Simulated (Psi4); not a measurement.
**BH3 (borane) at HF/def2-TZVPPD**

Aim: the energy change on altering one bond length of BH3 (borane) at HF/def2-TZVPPD, from 2 runs. 

The results are computed with Psi4 1.11.

## (1) The system as given

BH3: 4 atoms, total charge 0, spin state singlet. As SMILES, `B`. The coordinates come from a PBE0-D4/def2-TZVP relaxation.

Bond lengths: B1–H2 1.193 Å, B1–H3 1.193 Å, B1–H4 1.193 Å. Angles: H2–B1–H3 120.0°, H2–B1–H4 120.0°, H3–B1–H4 120.0°.

## (2) Energy and gradient at HF/def2-TZVPPD

Contents of calc.inp:

```
memory 1600 MB

molecule m {
  B      0.013900    -0.015100    -0.005100
  H      0.982200     0.381700     0.568800
  H     -0.276200    -1.171800     0.043000
  H     -0.664400     0.744900    -0.626900
  symmetry c1
}

set puream true
set e_convergence 1e-09
set d_convergence 1e-08
set scf_type pk

e = gradient('hf/def2-TZVPPD')
```

Started as:

```bash
$ psi4 -i calc.inp -o calc.out -n 1
```

calc.out:

```text
[...]
  Running in c1 symmetry.
[...]
  Nuclear repulsion =    7.418838234776623
[...]
  Multiplicity = 1
[...]
  Nalpha       = 4
  Nbeta        = 4
[...]
    Number of basis functions: 88
[...]
   @RHF iter   1:   -26.39317384276491   -7.29914e-01   9.96392e-04 DIIS/ADIIS
[...]
   @RHF iter   7:   -26.40065588376996   -4.03162e-11   5.91534e-09 DIIS
[...]
    Orbital Energies [Eh]
    ---------------------
    Doubly Occupied:
       1A     -7.612650     2A     -0.703485     3A     -0.497814
       4A     -0.497803
[...]
  @RHF Final Energy:   -26.40065588376996
   => Energetics <=
    Nuclear Repulsion Energy =              7.4188382347766231
    One-Electron Energy =                 -49.0154849169014000
    Two-Electron Energy =                  15.1959907983548153
    Total Energy =                        -26.4006558837699643
[...]
 Multipole Moments:
 ------------------------------------------------------------------------------------
     Multipole            Electronic (a.u.)      Nuclear  (a.u.)        Total (a.u.)
 ------------------------------------------------------------------------------------
 L = 1.  Multiply by 2.5417464519 to convert [e a0] to [Debye]
 Dipole X            :          0.0001064           -0.0000804            0.0000260
 Dipole Y            :         -0.0000944            0.0000804           -0.0000140
 Dipole Z            :         -0.0002294            0.0001608           -0.0000686
 Magnitude           :                                                    0.0000746
[...]
  -Total Gradient:
     Atom            X                  Y                   Z
    ------   -----------------  -----------------  -----------------
       1        0.000001103712     0.000001461144    -0.000024333229
       2        0.002429393836     0.001004540797     0.001445982782
       3       -0.000734924190    -0.002909925708     0.000125545555
       4       -0.001695573358     0.001903923766    -0.001547195108
[...]
```

Wall time 3.3 s (1 thread of Intel Xeon 6975P-C (Granite Rapids), shared host); peak memory 0.31 GiB.

## (3) The distorted shape: a single-point energy at HF/def2-TZVPPD

Contents of bh3.xyz:

```xyz
4
BH3
B      0.158940     0.563211    -0.029148
H      1.127240     0.960011     0.544752
H     -0.276200    -1.171800     0.043000
H     -0.519360     1.323211    -0.650948
```

Contents of run_ase.py:

```python
import numpy as np
from ase.calculators.psi4 import Psi4
from ase.io import read

a = read('bh3.xyz')
calc = Psi4(atoms=a, method='hf', basis='def2-TZVPPD', memory='1600MB', num_threads=1, charge=0, multiplicity=1, label='psi4-calc', reference='rhf')
calc.psi4.set_options({'puream': True, 'e_convergence': 1e-09, 'd_convergence': 1e-08, 'scf_type': 'pk'})
a.calc = calc

print(f'energy: {a.get_potential_energy():.6f} eV')
```

Started as:

```bash
$ python run_ase.py
```

psi4-calc.dat:

```text
[...]
  Running in c1 symmetry.
[...]
  Nuclear repulsion =    6.574802654376959
[...]
  Multiplicity = 1
[...]
  Nalpha       = 4
  Nbeta        = 4
[...]
    Number of basis functions: 88
[...]
   @RHF iter   1:   -26.31843306288816   -7.87931e-01   9.15978e-04 DIIS/ADIIS
[...]
   @RHF iter   8:   -26.32672591227601   -2.16005e-11   4.74506e-09 DIIS
[...]
    Orbital Energies [Eh]
    ---------------------
    Doubly Occupied:
       1A     -7.679218     2A     -0.696944     3A     -0.523274
       4A     -0.407198
[...]
  @RHF Final Energy:   -26.32672591227601
   => Energetics <=
    Nuclear Repulsion Energy =              6.5748026543769589
    One-Electron Energy =                 -47.1897878868230620
    Two-Electron Energy =                  14.2882593201700878
    Total Energy =                        -26.3267259122760144
[...]
 Multipole Moments:
 ------------------------------------------------------------------------------------
     Multipole            Electronic (a.u.)      Nuclear  (a.u.)        Total (a.u.)
 ------------------------------------------------------------------------------------
 L = 1.  Multiply by 2.5417464519 to convert [e a0] to [Debye]
 Dipole X            :          0.2303826           -0.1166889            0.1136937
 Dipole Y            :          0.9181330           -0.4648672            0.4532658
 Dipole Z            :         -0.0383888            0.0194948           -0.0188940
 Magnitude           :                                                    0.4676891
[...]
```

The script printed:

```text
energy: -716.386702 eV
```

Run time: 1.9 s. Hardware: 1 thread of Intel Xeon 6975P-C (Granite Rapids), shared host; peak memory 0.32 GiB.

## (4) Outcome

At HF/def2-TZVPPD:

| quantity | value |
| --- | --- |
| first shape: total energy | -26.40066 Eh |
| first shape: dipole moment | 0.00 D |
| first shape: HOMO energy | -13.55 eV |
| first shape: LUMO energy | 1.31 eV |
| first shape: HOMO–LUMO gap | 14.85 eV |
| first shape: largest force on an atom | 0.154 eV/Å |
| distorted shape: total energy | -26.32673 Eh |
| distorted shape: dipole moment | 1.19 D |
| distorted shape: HOMO energy | -11.08 eV |
| distorted shape: LUMO energy | 1.15 eV |
| distorted shape: HOMO–LUMO gap | 12.23 eV |
| energy change with the B1–H3 bond stretched from 1.193 to 1.790 Å | 2.012 eV |

With the B1–H3 bond stretched from 1.193 to 1.790 Å the energy rises by 2.01 eV (194 kJ/mol). The first shape isn't relaxed at this level, so the change isn't measured from a minimum.
